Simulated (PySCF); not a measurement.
# C5H7 (SMILES C/C=C1\[CH]C1) at UPBE/6-31+G(d) (spherical functions)

Aim: the vertical ionisation energy of C5H7 at UPBE/6-31+G* (spherical functions), from 2 runs. 

Program for the calculation: PySCF 2.14.0.

**1. Starting point**

C5H7: 12 atoms, total charge 0, spin state doublet. As SMILES, `C/C=C1\[CH]C1`. Geometry: relaxed at GFN2-xTB.

Bond lengths: C1–C2 1.489 Å, C2–C3 1.348 Å, C3–C4 1.355 Å, C3–C5 1.498 Å, C4–C5 1.482 Å, C1–H6 1.092 Å, C1–H7 1.087 Å, C1–H8 1.091 Å, C2–H9 1.080 Å, C4–H10 1.060 Å, C5–H11 1.087 Å, C5–H12 1.087 Å. Some angles: C1–C2–C3 123.1°, C2–C3–C4 151.5°, C2–C3–C5 146.2°, C4–C3–C5 62.3°, C3–C4–C5 63.6°, C3–C5–C4 54.1°, C1–C2–H9 117.2°, C3–C2–H9 119.7°, C2–C1–H6 110.4°, C2–C1–H7 110.8°.

**2. A single-point energy at UPBE/6-31+G(d) (spherical functions)**

File input.py:

```python
from pyscf import gto, dft

mol = gto.M(
    atom='''
C   -1.501600  -0.999580   0.779980
C   -0.363620  -0.045080   0.886270
C    0.415660   0.289950  -0.160910
C    0.755190   0.198910  -1.469770
C    1.583600   1.099600  -0.634440
H   -2.439520  -0.504930   1.039970
H   -1.580260  -1.395230  -0.229470
H   -1.371710  -1.828830   1.477180
H   -0.172360   0.390200   1.856480
H    0.600040  -0.182030  -2.446720
H    1.483710   2.176810  -0.740690
H    2.590860   0.800220  -0.357880
''',
    max_memory=1860,
    basis='6-31+g*',
    verbose=3,
    spin=1,
)

myscf = dft.UKS(mol, xc='pbe')
myscf.conv_tol = 1e-10
myscf.grids.level = 4
myscf.kernel()
if not myscf.converged:
    myscf = myscf.newton().run(myscf.mo_coeff, myscf.mo_occ)

e_tot = myscf.e_tot
print('Final energy', e_tot)
```

Started as:

```sh
OMP_NUM_THREADS=1 python input.py
```

Log:

```text
converged SCF energy = -194.352042145902  <S^2> = 0.76261321  2S+1 = 2.0125737
Final energy -194.35204214590183
```

Run time: 28 s. Hardware: 1 thread of Intel Xeon Platinum 8488C (Sapphire Rapids), shared host; peak memory 0.56 GiB.

**3. The singlet cation, same level**

File calc.py:

```python
from pyscf import gto, dft

molecule = gto.M(
    atom='''
C   -1.501600  -0.999580   0.779980
C   -0.363620  -0.045080   0.886270
C    0.415660   0.289950  -0.160910
C    0.755190   0.198910  -1.469770
C    1.583600   1.099600  -0.634440
H   -2.439520  -0.504930   1.039970
H   -1.580260  -1.395230  -0.229470
H   -1.371710  -1.828830   1.477180
H   -0.172360   0.390200   1.856480
H    0.600040  -0.182030  -2.446720
H    1.483710   2.176810  -0.740690
H    2.590860   0.800220  -0.357880
''',
    verbose=3,
    spin=0,
    basis='6-31+g*',
    max_memory=1860,
    charge=1,
)

ks = dft.RKS(molecule, xc='pbe')
ks.grids.level = 4
ks.conv_tol = 1e-10
ks.kernel()
if not ks.converged:
    ks = ks.newton().run(ks.mo_coeff, ks.mo_occ)

e_final = ks.e_tot
print('E = %.10f Eh' % e_final)
```

Started as:

```sh
OMP_NUM_THREADS=1 python calc.py
```

Log:

```text
converged SCF energy = -194.079676994708
E = -194.0796769947 Eh
```

It took 17 s on 1 thread of Intel Xeon Platinum 8488C (Sapphire Rapids), shared host; peak memory 0.53 GiB.

**4. Results**

Level: UPBE/6-31+G* (spherical functions).

```
                                          quantity          value
                        doublet C5H7: total energy  -194.35204 Eh
                       doublet C5H7: dipole moment         0.54 D
  doublet C5H7: HOMO energy (highest over α and β)       -4.39 eV
   doublet C5H7: LUMO energy (lowest over α and β)       -3.06 eV
                                doublet C5H7: ⟨S²⟩          0.763
                      singlet cation: total energy  -194.07968 Eh
                       singlet cation: HOMO energy      -12.84 eV
                       singlet cation: LUMO energy      -10.40 eV
                     singlet cation: HOMO–LUMO gap        2.45 eV
vertical ionisation energy (to the singlet cation)       7.411 eV
```

Removing an electron at fixed nuclei costs 7.41 eV (171 kcal/mol). Only the singlet of the ionised species was computed; a triplet could lie lower. Mulliken charges (doublet C5H7) run from -1.05 on C1 to +0.25 on C3; in a basis this large or diffuse they mean little.
